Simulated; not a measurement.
The gradient vanishes at this geometry of NH3 (point group D3h).

```xyz
4

N      0.0000     0.0000     0.0000
H      0.9980     0.0000     0.0000
H     -0.4990     0.8643     0.0000
H     -0.4990    -0.8643     0.0000
```
Charge 0, spin multiplicity 1.

### Question
Minimum or saddle, according to frozen-core CCSD(T)/def2-TZVP, restricted?

### Answer
First-order saddle, 860i cm⁻¹. Vibrational wavenumbers (cm⁻¹): 860i, 1594, 1594, 3623, 3829, 3829. The lowest imaginary mode moves mainly H2, H3, H4. Stepping along it and relaxing lowers the energy by 5.48 kcal/mol: the bonds are kept, in a shape that is pyramidal, angles summing to 320° (that point against this one: sorted bond angles differing by up to 13°), and the point group is then C3v (minimum).
